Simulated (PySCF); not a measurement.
Donors bound to In(H)3. All species are isolated molecules in the gas phase. One relaxed conformer stands for each flexible species; it need not be the lowest. Strings in code marks are SMILES.

Level of theory: PBE-D3(BJ)/def2-TZVP // PBE0-D4/def2-SVP (PySCF). All candidates: neutral, multiplicity 1. Excitations are Tamm–Dancoff values on a coarser integration grid. The basis has no diffuse functions, so Rydberg states are missing or too high.

The HOMO comes out as -8.07 eV. The S1 excitation (TDA) is 7.80 eV. The LUMO comes out as -0.27 eV.

**Question.** Name which member has these values.
A. [In(H)3(N(CH3)3)]
B. [In(H)3(CH3OH)]
C. `CC#N`
D. `c1ccncc1`

**Answer.** C, `CC#N`. The others give `c1ccncc1`: -5.84 eV, 4.37 eV, -1.78 eV; [In(H)3(CH3OH)]: -6.24 eV, 4.93 eV, -1.41 eV; [In(H)3(N(CH3)3)]: -6.13 eV, 5.47 eV, -0.79 eV
